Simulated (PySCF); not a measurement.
Computed NMR parameters against published values

Molfile (atoms numbered from 1):
```
C4H8O
     RDKit          3D

 13 12  0  0  0  0  0  0  0  0999 V2000
    2.1956    0.0099   -0.4129 C   0  0  0  0  0  0  0  0  0  0  0  0
    1.4402    0.7053    0.4458 C   0  0  0  0  0  0  0  0  0  0  0  0
    0.1145    0.6344    0.6312 O   0  0  0  0  0  0  0  0  0  0  0  0
   -0.6121   -0.2740   -0.1637 C   0  0  0  0  0  0  0  0  0  0  0  0
   -2.0689   -0.1799    0.2147 C   0  0  0  0  0  0  0  0  0  0  0  0
    1.7943   -0.7364   -1.0998 H   0  0  0  0  0  0  0  0  0  0  0  0
    3.2702    0.1930   -0.4337 H   0  0  0  0  0  0  0  0  0  0  0  0
    1.8783    1.4473    1.1209 H   0  0  0  0  0  0  0  0  0  0  0  0
   -0.4614   -0.0334   -1.2333 H   0  0  0  0  0  0  0  0  0  0  0  0
   -0.2246   -1.2984   -0.0048 H   0  0  0  0  0  0  0  0  0  0  0  0
   -2.6664   -0.8819   -0.3849 H   0  0  0  0  0  0  0  0  0  0  0  0
   -2.2098   -0.4232    1.2780 H   0  0  0  0  0  0  0  0  0  0  0  0
   -2.4500    0.8373    0.0424 H   0  0  0  0  0  0  0  0  0  0  0  0
  1  2  2  0
  2  3  1  0
  3  4  1  0
  4  5  1  0
  1  6  1  0
  1  7  1  0
  2  8  1  0
  4  9  1  0
  4 10  1  0
  5 11  1  0
  5 12  1  0
  5 13  1  0
M  END
```

What is known from experiment: δ 1H H9/H10 3.66; H11/H12/H13 1.21 ppm (measured; solution, not stated per compound (mostly CDCl3 or CCl4); Pretsch, Buehlmann, Badertscher, Structure Determination of Organic Compounds, 4th ed. (2009)).

PySCF 2.14.0 with density-fitted response routines calculation with PBE0-D3(BJ)/def2-SVP structure and PBE0/pcSseg-1 with gauge-including orbitals; no solvent, a single conformation, no relativistic terms, averaged over atoms made equivalent by symmetry, fast rotation or ring inversion.

Q: How close does the calculation come?

A: 
Reference values: measured (solution, not stated per compound (mostly CDCl3 or CCl4); Pretsch, Buehlmann, Badertscher, Structure Determination of Organic Compounds, 4th ed. (2009)).
| atoms | quantity | reference | computed | computed, scaled |
| --- | --- | --- | --- | --- |
| H9/H10 | δ 1H | 3.66 | 3.39 | 3.43 |
| H11/H12/H13 | δ 1H | 1.21 | 1.34 | 1.49 |

Computed shifts are σ(ref) − σ with the named reference compound (TMS for H and C) calculated as an isolated molecule at the same level. The measured values may be among those fitted. Empirical linear scaling, fitted to shifts measured mostly in CDCl3 for H and C (δ vs TMS): 1H: δ = 29.85 − 0.948σ (rms 0.21 ppm, 133 shifts). Occasional misses reach two or three times the rms, and more in compound classes unlike the fitted ones.

Q: How far are the unscaled 1H shifts from the references?

A: Mean signed difference -0.07 ppm, mean absolute 0.20 ppm over 2 comparisons; the largest is -0.27 ppm at H9/H10 (hydrogen on an sp3 CH2 bonded to O).

Cost: the PBE0/pcSseg-1 NMR shielding run behind this (13 atoms in its input) took 7.2 s of wall time on one thread (processor not recorded).
